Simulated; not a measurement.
**Molecular dynamics, step by step**

C2O4 (SMILES O=C=O.O=C=O), closed shell, PBE0-D4/def2-SVP. Settings (timestep in fs, temperature in K, friction in 1/fs; T counts 18 degrees of freedom, while the starting velocities carry no drift of the centre of mass, so T starts below the set value):

```yaml
hamiltonian: {xc: pbe0, dispersion: d4}
md: {n_steps: 60, timestep: 0.5, temperature: 500, ensemble: nvt_langevin, seed: 994, friction: 0.01, initial_velocities: maxwell_boltzmann}
```

Start (the SMILES describes the start alone):

O1  (-0.857, -0.113, -2.470)
C2  (0.085, 0.015, -1.814)
O3  (1.034, 0.143, -1.162)
O4  (0.857, 0.111, 2.471)
C5  (-0.085, -0.015, 1.814)
O6  (-1.033, -0.141, 1.161)
(Å)

| step | time (fs) | potential energy less the start (meV) | kinetic energy (meV) | T (K) |
| --- | --- | --- | --- | --- |
| 0 | 0.00 | 0.0 | 323.1 | 417 |
| 4 | 2.00 | 18.6 | 318.3 | 410 |
| 8 | 4.00 | 78.5 | 305.0 | 393 |
| 12 | 6.00 | 116.5 | 240.9 | 311 |
| 16 | 8.00 | 120.1 | 241.4 | 311 |
| 20 | 10.00 | 84.6 | 304.2 | 392 |
| 24 | 12.00 | 46.8 | 319.5 | 412 |
| 28 | 14.00 | 37.1 | 393.4 | 507 |
| 32 | 16.00 | 66.8 | 391.0 | 504 |
| 36 | 18.00 | 104.1 | 299.3 | 386 |
| 40 | 20.00 | 85.5 | 335.3 | 432 |
| 44 | 22.00 | 33.9 | 400.7 | 517 |
| 48 | 24.00 | 15.8 | 354.5 | 457 |
| 52 | 26.00 | 27.7 | 356.7 | 460 |
| 56 | 28.00 | 63.1 | 309.3 | 399 |
| 60 | 30.00 | 87.2 | 282.7 | 365 |

Step 8, positions (Å) and forces (eV/Å):

| atom | x | y | z | Fx | Fy | Fz |
| --- | --- | --- | --- | --- | --- | --- |
| O1 | -0.859 | -0.124 | -2.509 | 2.193 | 0.470 | 1.800 |
| C2 | 0.084 | 0.016 | -1.805 | -0.606 | -0.454 | -0.867 |
| O3 | 1.053 | 0.113 | -1.144 | -1.611 | -0.019 | -0.901 |
| O4 | 0.854 | 0.098 | 2.492 | -1.348 | -0.211 | -1.072 |
| C5 | -0.095 | -0.010 | 1.810 | 0.570 | 0.193 | 0.642 |
| O6 | -1.059 | -0.102 | 1.158 | 0.802 | 0.021 | 0.398 |

Step 16, positions (Å) and forces (eV/Å):

```
atom       x       y       z      Fx      Fy      Fz
  O1  -0.850  -0.135  -2.527   2.074   0.543   1.855
  C2   0.078   0.007  -1.805   0.384  -0.561  -0.383
  O3   1.055   0.085  -1.134  -2.482   0.015  -1.434
  O4   0.835   0.081   2.507  -1.291  -0.263  -1.133
  C5  -0.107  -0.010   1.813  -0.066   0.327   0.393
  O6  -1.082  -0.062   1.161   1.381  -0.061   0.703
```

Step 20, positions (Å) and forces (eV/Å):

```tsv
atom	x	y	z	Fx	Fy	Fz
O1	-0.840	-0.139	-2.528	1.439	0.508	1.378
C2	0.077	0.005	-1.806	0.655	-0.635	-0.133
O3	1.047	0.070	-1.130	-2.118	0.125	-1.204
O4	0.820	0.070	2.510	-0.350	-0.210	-0.490
C5	-0.111	-0.011	1.818	-1.003	0.338	-0.202
O6	-1.090	-0.044	1.168	1.377	-0.126	0.652
```

Last step (60):

```xyz
6
angstrom
O -0.7880 -0.1725 -2.5317
C 0.1157 -0.1048 -1.7748
O 0.9978 -0.0810 -0.9937
O 0.7702 -0.1096 2.5368
C -0.1948 0.0205 1.8658
O -1.1435 0.1264 1.1946
```

Hardware: 4 CPU threads of an Arm Neoverse V1, shared host. Wall time about 44 s.
